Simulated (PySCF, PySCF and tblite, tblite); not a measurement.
# C₃H₆O₂S: a path driven as ring inversion, and NMR exchange, part 3 of 3

PySCF and tblite. Atoms count from 0. The steps go on from the part before.

## (15) Shieldings, start: B3LYP/pcSseg-1

Job settings and geometry (Å):

```
{"job": {"kind": "nmr", "xc": "B3LYP", "basis": "pcSseg-1", "pop": false}, "charge": 0, "multiplicity": 1}
O      0.384634     2.331733     0.057487
S      0.377519     1.217544    -0.889459
C     -1.116461     0.181628    -0.504258
C     -0.630683    -0.820271     0.535759
O      0.651956    -1.238198     0.131330
C      1.436319    -0.114845    -0.066729
H     -1.404493    -0.312413    -1.429376
H     -1.909661     0.830827    -0.147735
H     -0.584244    -0.338611     1.523155
H     -1.255664    -1.712439     0.593321
H      2.282163    -0.377580    -0.698848
H      1.769814     0.351940     0.869325
```

The program printed:

```text
coarse grid: 10776 points
cycle   1  E = -666.1962440726  dE =  1.161e+00  |g| = 1.067e+00  |ddm| = 3.272e+00
cycle   2  E = -664.9162566731  dE =  1.280e+00  |g| = 2.648e+00  |ddm| = 4.368e+00
cycle   3  E = -666.3687804623  dE = -1.453e+00  |g| = 4.008e-01  |ddm| = 3.911e+00
cycle   4  E = -666.3964265070  dE = -2.765e-02  |g| = 2.125e-01  |ddm| = 5.882e-01
cycle   5  E = -666.4046195798  dE = -8.193e-03  |g| = 3.461e-02  |ddm| = 1.772e-01
cycle   6  E = -666.4048467753  dE = -2.272e-04  |g| = 1.399e-02  |ddm| = 3.531e-02
cycle   7  E = -666.4048860748  dE = -3.930e-05  |g| = 2.927e-03  |ddm| = 1.191e-02
cycle   8  E = -666.4048880929  dE = -2.018e-06  |g| = 7.459e-04  |ddm| = 4.433e-03
final grid: 100024 points
cycle   9  E = -666.4721636463  dE = -2.596e-05  |g| = 6.418e-03  |ddm| = 1.787e-02
cycle  10  E = -666.4721457923  dE =  1.785e-05  |g| = 1.131e-02  |ddm| = 1.322e-02
cycle  11  E = -666.4721716986  dE = -2.591e-05  |g| = 1.852e-03  |ddm| = 1.038e-02
cycle  12  E = -666.4721723235  dE = -6.249e-07  |g| = 3.100e-04  |ddm| = 1.779e-03
cycle  13  E = -666.4721723382  dE = -1.470e-08  |g| = 1.242e-04  |ddm| = 3.130e-04
cycle  14  E = -666.4721723409  dE = -2.724e-09  |g| = 3.556e-05  |ddm| = 1.313e-04
cycle  15  E = -666.4721723412  dE = -2.537e-10  |g| = 9.827e-06  |ddm| = 4.286e-05
converged SCF energy = -666.4721723412

GIAO shielding tensors (ppm)
atom      isotropic    diamagn.    paramagn.     s11        s22        s33       span
  0 O      254.950     397.240    -142.289     19.472    258.668    486.711    467.239
  1 S      111.455    1052.300    -940.845    -38.273    100.750    271.887    310.160
  2 C      119.053     254.527    -135.474     81.887    119.631    155.640     73.753
  3 C      108.368     245.766    -137.398     63.191     96.133    165.780    102.590
  4 O      238.516     396.470    -157.954    166.443    194.689    354.415    187.972
  5 C       72.774     250.420    -177.646     23.628     80.585    114.107     90.479
  6 H       29.637      30.887      -1.250     25.407     27.937     35.567     10.160
  7 H       29.392      30.606      -1.214     26.695     27.305     34.177      7.482
  8 H       27.568      30.421      -2.853     23.187     26.530     32.986      9.800
  9 H       27.126      29.075      -1.949     22.710     26.003     32.665      9.955
 10 H       26.080      29.337      -3.258     23.248     25.745     29.246      5.999
 11 H       27.843      30.250      -2.407     24.100     27.134     32.294      8.194
```

Run time: 14 s. Hardware: 1 thread of Intel Xeon Platinum 8488C, shared host; peak memory 0.73 GiB.

Key values: HOMO -6.47 eV, LUMO 0.30 eV; dipole 2.81 D.

## (16) Single-point energy, saddle of leg 1: B3LYP/pcSseg-1

Job settings and geometry (Å):

```
{"job": {"kind": "sp", "xc": "B3LYP", "basis": "pcSseg-1", "pop": false}, "charge": 0, "multiplicity": 1}
O      0.259287     2.252682     0.499721
S      0.390425     1.364727    -0.648323
C     -1.012378     0.156157    -0.560900
C     -0.684854    -0.731464     0.628257
O      0.723201    -0.832238     0.798799
C      1.441173    -0.086934    -0.125780
H     -1.010092    -0.387139    -1.503641
H     -1.947496     0.692747    -0.435796
H     -1.094483    -0.303480     1.550902
H     -1.091373    -1.741168     0.498246
H      1.666046    -0.647680    -1.043657
H      2.360544     0.263790     0.342172
```

The program printed:

```text
coarse grid: 10776 points
cycle   1  E = -666.1842043376  dE =  1.176e+00  |g| = 1.084e+00  |ddm| = 3.272e+00
cycle   2  E = -664.8367916062  dE =  1.347e+00  |g| = 2.722e+00  |ddm| = 4.957e+00
cycle   3  E = -666.3701444726  dE = -1.533e+00  |g| = 3.686e-01  |ddm| = 4.446e+00
cycle   4  E = -666.3917993899  dE = -2.165e-02  |g| = 2.155e-01  |ddm| = 5.787e-01
cycle   5  E = -666.4004214311  dE = -8.622e-03  |g| = 3.191e-02  |ddm| = 1.960e-01
cycle   6  E = -666.4006116450  dE = -1.902e-04  |g| = 1.339e-02  |ddm| = 3.430e-02
cycle   7  E = -666.4006484769  dE = -3.683e-05  |g| = 2.705e-03  |ddm| = 1.178e-02
cycle   8  E = -666.4006501781  dE = -1.701e-06  |g| = 6.914e-04  |ddm| = 4.528e-03
final grid: 100024 points
cycle   9  E = -666.4678782342  dE = -2.417e-05  |g| = 6.335e-03  |ddm| = 1.596e-02
cycle  10  E = -666.4678622227  dE =  1.601e-05  |g| = 1.089e-02  |ddm| = 1.246e-02
cycle  11  E = -666.4678859197  dE = -2.370e-05  |g| = 1.847e-03  |ddm| = 1.038e-02
cycle  12  E = -666.4678865609  dE = -6.412e-07  |g| = 2.930e-04  |ddm| = 2.006e-03
cycle  13  E = -666.4678865742  dE = -1.330e-08  |g| = 1.169e-04  |ddm| = 3.107e-04
cycle  14  E = -666.4678865766  dE = -2.377e-09  |g| = 3.305e-05  |ddm| = 1.190e-04
cycle  15  E = -666.4678865768  dE = -2.178e-10  |g| = 9.837e-06  |ddm| = 4.572e-05
converged SCF energy = -666.4678865768
```

Run time: 7.6 s. Hardware: 1 thread of Intel Xeon Platinum 8488C, shared host; peak memory 0.57 GiB.

In short: HOMO -6.59 eV, LUMO 0.21 eV; dipole 3.68 D.

## (17) Shieldings, end: B3LYP/pcSseg-1

Job settings and geometry (Å):

```
{"job": {"kind": "nmr", "xc": "B3LYP", "basis": "pcSseg-1", "pop": false}, "charge": 0, "multiplicity": 1}
O      0.503062     2.414408    -0.467754
S      0.448479     1.072823    -1.038505
C     -1.109027     0.288138    -0.378919
C     -0.650872    -0.901770     0.455129
O      0.564998    -0.551982     1.069694
C      1.427789    -0.074495     0.096608
H     -1.745125     0.000846    -1.210345
H     -1.589385     1.056533     0.223262
H     -1.351327    -1.148827     1.254198
H     -0.508426    -1.783070    -0.189676
H      1.812989    -0.875787    -0.548581
H      2.236496     0.479911     0.566744
```

The program printed:

```text
coarse grid: 10776 points
cycle   1  E = -666.1856589493  dE =  1.171e+00  |g| = 1.082e+00  |ddm| = 3.286e+00
cycle   2  E = -664.6783024552  dE =  1.507e+00  |g| = 2.828e+00  |ddm| = 4.715e+00
cycle   3  E = -666.3678631453  dE = -1.690e+00  |g| = 3.875e-01  |ddm| = 4.254e+00
cycle   4  E = -666.3913659015  dE = -2.350e-02  |g| = 2.368e-01  |ddm| = 5.964e-01
cycle   5  E = -666.4018535329  dE = -1.049e-02  |g| = 3.489e-02  |ddm| = 2.051e-01
cycle   6  E = -666.4020839398  dE = -2.304e-04  |g| = 1.508e-02  |ddm| = 3.741e-02
cycle   7  E = -666.4021293639  dE = -4.542e-05  |g| = 3.204e-03  |ddm| = 1.300e-02
cycle   8  E = -666.4021318396  dE = -2.476e-06  |g| = 7.137e-04  |ddm| = 4.871e-03
final grid: 100024 points
cycle   9  E = -666.4691533386  dE = -2.314e-05  |g| = 6.380e-03  |ddm| = 1.483e-02
cycle  10  E = -666.4691360722  dE =  1.727e-05  |g| = 1.119e-02  |ddm| = 1.221e-02
cycle  11  E = -666.4691610609  dE = -2.499e-05  |g| = 1.909e-03  |ddm| = 9.865e-03
cycle  12  E = -666.4691617433  dE = -6.824e-07  |g| = 2.792e-04  |ddm| = 1.812e-03
cycle  13  E = -666.4691617552  dE = -1.185e-08  |g| = 1.213e-04  |ddm| = 3.043e-04
cycle  14  E = -666.4691617578  dE = -2.594e-09  |g| = 3.176e-05  |ddm| = 1.257e-04
cycle  15  E = -666.4691617580  dE = -2.033e-10  |g| = 9.988e-06  |ddm| = 4.411e-05
converged SCF energy = -666.4691617580

GIAO shielding tensors (ppm)
atom      isotropic    diamagn.    paramagn.     s11        s22        s33       span
  0 O      242.319     396.120    -153.802     -1.358    254.392    473.922    475.280
  1 S       90.417    1052.043    -961.626    -46.477     74.196    243.531    290.007
  2 C      114.372     254.412    -140.040     61.893    119.999    161.224     99.331
  3 C      108.168     245.316    -137.148     60.823     98.874    164.806    103.983
  4 O      247.588     396.763    -149.174    181.107    239.881    321.777    140.670
  5 C       79.398     250.764    -171.366     48.789     75.559    113.846     65.058
  6 H       28.453      30.330      -1.877     25.934     27.275     32.149      6.216
  7 H       29.356      30.928      -1.572     26.029     27.703     34.336      8.307
  8 H       26.873      28.904      -2.032     22.484     25.616     32.518     10.033
  9 H       28.612      29.965      -1.353     22.966     27.829     35.040     12.073
 10 H       27.901      30.037      -2.137     23.193     27.639     32.870      9.676
 11 H       26.916      29.392      -2.476     23.646     25.647     31.456      7.810
```

It took 14 s on 1 thread of Intel Xeon Platinum 8488C, shared host; peak memory 0.73 GiB.

In short: HOMO -6.42 eV, LUMO 0.31 eV; dipole 3.90 D.

## (18) Second level: B3LYP/pcSseg-1 + D3(BJ)

Job settings and geometry (Å):

```
{"job": {"smiles": "O=S1CCOC1", "charge": 0, "mult": 1, "motion": "ring", "what": "5-membered ring", "atoms": [1, 2, 3, 4, 5], "ring": [1, 2, 3, 4, 5], "study": "path", "level": {"kind": "nmr", "xc": "B3LYP", "basis": "pcSseg-1", "wide": true}, "fields": [200, 270, 500], "first": 0, "seed": 751, "kind": "pathvar"}, "charge": 0, "multiplicity": 1}
O      0.384634     2.331733     0.057487
S      0.377519     1.217544    -0.889459
C     -1.116461     0.181628    -0.504258
C     -0.630683    -0.820271     0.535759
O      0.651956    -1.238198     0.131330
C      1.436319    -0.114845    -0.066729
H     -1.404493    -0.312413    -1.429376
H     -1.909661     0.830827    -0.147735
H     -0.584244    -0.338611     1.523155
H     -1.255664    -1.712439     0.593321
H      2.282163    -0.377580    -0.698848
H      1.769814     0.351940     0.869325
```

The program printed:

```text
stationary points (kcal/mol above the start)
  n  kind          group   xTB      DFT    lowest mode
  0  minimum      C1       0.00     0.00      95.9
  1  saddle       C1       3.70     2.63    -112.2
  2  minimum      C1       1.39     2.00      87.8

GFN2-xTB energies: T/K, barrier G, reaction G (kcal/mol), k forward, k back (1/s)
 150.00     3.38     1.32   3.74e+07   3.16e+09
 200.00     3.42     1.32   7.61e+08   2.09e+10
 250.00     3.48     1.31   4.74e+09   6.63e+10
 298.15     3.55     1.31   1.56e+10   1.41e+11
 350.00     3.63     1.30   3.92e+10   2.54e+11
 400.00     3.73     1.30   7.63e+10    3.9e+11
 500.00     3.95     1.29   1.95e+11   7.16e+11

BP86/pcSseg-1 + D3(BJ) energies: T/K, barrier G, reaction G (kcal/mol), k forward, k back (1/s)
 150.00     2.33     1.77   1.26e+09   4.74e+11
 200.00     2.37     1.76   1.07e+10   8.96e+11
 250.00     2.43     1.76   3.92e+10   1.34e+12
 298.15     2.50     1.75   9.16e+10   1.76e+12
 350.00     2.59     1.75   1.77e+11   2.18e+12
 400.00     2.68     1.74   2.86e+11   2.55e+12
 500.00     2.90     1.73   5.61e+11   3.22e+12

B3LYP/pcSseg-1 + D3(BJ) energies: T/K, barrier G, reaction G (kcal/mol), k forward, k back (1/s)
 150.00     2.31     1.93   1.36e+09   8.87e+11
 200.00     2.35     1.93   1.13e+10   1.43e+12
 250.00     2.41     1.92    4.1e+10   1.95e+12
 298.15     2.48     1.91   9.51e+10   2.41e+12
 350.00     2.56     1.91   1.83e+11   2.85e+12
 400.00     2.66     1.91   2.94e+11   3.23e+12
 500.00     2.88     1.90   5.74e+11   3.88e+12
```

It took 3.4 min on 1 thread of Intel Xeon Platinum 8488C, shared host; peak memory 0.73 GiB. This counts the runs that the step sums up.

Barriers by level (kcal/mol; entropies in cal/(mol K)). Zero-point and thermal terms come from xTB in every row. ΔG‡ leaves symmetry out; the rate counts one path; effective ΔG‡, where given, is the barrier that would give that rate by Eyring's equation alone:

```csv
level,ΔE‡,with zero-point,ΔH‡,ΔS‡,ΔG‡ (298 K),ΔE of reaction,k at 298 K (1/s),effective ΔG‡
GFN2-xTB,3.70,3.31,2.99,-1.9,3.55,1.39,1.6e+10,3.55
BP86/pcSseg-1 + D3(BJ),2.66,2.26,1.94,-1.9,2.50,1.83,9.2e+10,2.50
B3LYP/pcSseg-1 + D3(BJ),2.63,2.24,1.92,-1.9,2.48,2.00,9.5e+10,2.48
```

## (19) What came out

What follows sums up all 3 parts.

```
                        quantity                             value
barrier (BP86/pcSseg-1 + D3(BJ))  ΔE‡ 2.7, ΔG‡(298 K) 2.5 kcal/mol
              barrier (GFN2-xTB)                  ΔE‡ 3.7 kcal/mol
                   rate at 298 K                       9.2e+10 s⁻¹
                 end of the path       1.8 kcal/mol from the start
```

In words: The barrier is 2.7 kcal/mol at the DFT level (xTB: 3.7); with thermal terms and the count of paths the DFT value gives a rate of 9.2e+10 s⁻¹ at 298 K. An error of 1.4 kcal/mol changes that rate tenfold.
